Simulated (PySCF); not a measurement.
**BH2F (SMILES BF): CCSDTQ/STO-3G**

Aim: the energy change on altering one bond length of BH2F at CCSDTQ/STO-3G, from 2 runs. The job is set up through a Python script.

Program for the calculation: PySCF 2.14.0.

7 further runs of the same task are left out: 7 set aside as unsound or not needed.

## Step 1: The molecule

The species is BH2F (4 atoms), meant as a singlet with charge 0. SMILES: `BF`. The shape is that of a PBE0-D4/def2-TZVP optimisation.

Bond lengths: B1–F2 1.317 Å, B1–H3 1.197 Å, B1–H4 1.198 Å. Angles: F2–B1–H3 117.8°, F2–B1–H4 117.8°, H3–B1–H4 124.4°.

## Step 2: A single-point energy at CCSDTQ/STO-3G

Input file run.py:

```python
from pyscf import gto, scf, cc

mol = gto.Mole()
mol.atom = '''
B       -0.027300      -0.004000      -0.030800
F        1.061200      -0.296700       0.649900
H       -1.012500      -0.649100       0.186200
H        0.034200       0.889600      -0.825600
'''
mol.max_memory = 1860
mol.verbose = 3
mol.basis = 'sto-3g'
mol.build()

mf = scf.RHF(mol)
mf.conv_tol = 1e-10
mf.kernel()
if not mf.converged:
    mf = mf.newton().run(mf.mo_coeff, mf.mo_occ)

mycc = cc.CCSDTQ(mf, frozen=2)
mycc.kernel()
energy = mycc.e_tot
print('E(%s) = %.9f' % ('CCSDTQ', energy))
```

Run with:

```
$ OMP_NUM_THREADS=1 python run.py
```

Log:

```text
converged SCF energy = -123.601509943378
_make_eris_incore_RCCSDTQ

WARN: A large `blksize` is being used, which may cause large memory consumption
      for storing contraction intermediates. If memory is sufficient, consider using
      `pyscf.cc.rccsdtq_highm.RCCSDTQ` instead.

RCCSDTQ converged
E(RCCSDTQ) = -123.6856329796191   E_corr = -0.0841230362414231
E_corr(same-spin) = -0.0116112506845724
E_corr(oppo-spin) = -0.0725117855568507
E(CCSDTQ) = -123.685632980
```

Run time: 4.5 s. Hardware: 1 thread of Arm Neoverse V1, shared host; peak memory 0.11 GiB.

## Step 3: The distorted shape, same level

Input file run.py:

```python
from pyscf import gto, scf, cc

mol = gto.Mole()
mol.atom = [
    ('B', (-0.076500, -0.718878, 0.605038)),
    ('F', (1.012000, -1.011578, 1.285738)),
    ('H', (-1.061700, -1.363978, 0.822038)),
    ('H', (0.034200, 0.889600, -0.825600)),
]
mol.basis = 'sto-3g'
mol.verbose = 3
mol.spin = 0
mol.max_memory = 1860
mol.build()

calc0 = scf.RHF(mol)
calc0.conv_tol = 1e-10
calc0.kernel()
if not calc0.converged:
    calc0 = calc0.newton().run(calc0.mo_coeff, calc0.mo_occ)

mycc = cc.CCSDTQ(calc0, frozen=2)
mycc.kernel()
energy = mycc.e_tot
print(f'total energy: {energy:.8f} hartree')
```

Run with:

```
$ OMP_NUM_THREADS=1 python run.py
```

Log:

```text
converged SCF energy = -123.384712529229
_make_eris_incore_RCCSDTQ

WARN: A large `blksize` is being used, which may cause large memory consumption
      for storing contraction intermediates. If memory is sufficient, consider using
      `pyscf.cc.rccsdtq_highm.RCCSDTQ` instead.

RCCSDTQ converged
E(RCCSDTQ) = -123.5372747502552   E_corr = -0.1525622210260733
E_corr(same-spin) = -0.0133438027978597
E_corr(oppo-spin) = -0.139218418228214
total energy: -123.53727475 hartree
```

Wall time 5.4 s (1 thread of Arm Neoverse V1, shared host); peak memory 0.11 GiB.

## Step 4: What came out

At CCSDTQ/STO-3G, 2 core orbitals frozen:

| quantity | value |
| --- | --- |
| first shape: total energy | -123.68563 Eh |
| first shape: dipole moment (Hartree–Fock density) | 0.20 D |
| first shape: HOMO energy (Hartree–Fock orbitals) | -10.94 eV |
| first shape: LUMO energy (Hartree–Fock orbitals) | 7.50 eV |
| first shape: HOMO–LUMO gap (Hartree–Fock orbitals) | 18.43 eV |
| first shape: correlation energy (2 core orbitals frozen) | -84.1 mEh |
| first shape: T1 diagnostic | 0.020 |
| distorted shape: total energy | -123.53727 Eh |
| distorted shape: dipole moment (Hartree–Fock density) | 1.00 D |
| distorted shape: HOMO energy (Hartree–Fock orbitals) | -6.96 eV |
| distorted shape: LUMO energy (Hartree–Fock orbitals) | 6.10 eV |
| distorted shape: HOMO–LUMO gap (Hartree–Fock orbitals) | 13.06 eV |
| distorted shape: correlation energy (2 core orbitals frozen) | -152.6 mEh |
| distorted shape: T1 diagnostic | 0.022 |
| energy change with the B1–H4 bond stretched from 1.198 to 2.156 Å | 4.037 eV |

With the B1–H4 bond stretched from 1.198 to 2.156 Å the energy rises by 4.04 eV (93 kcal/mol). The first shape isn't relaxed at this level, so the change isn't measured from a minimum. The minimal basis adds a large error of its own. Mulliken charges (distorted shape) of the mean-field density run from -0.16 on F2 to +0.36 on B1; they depend strongly on the basis.
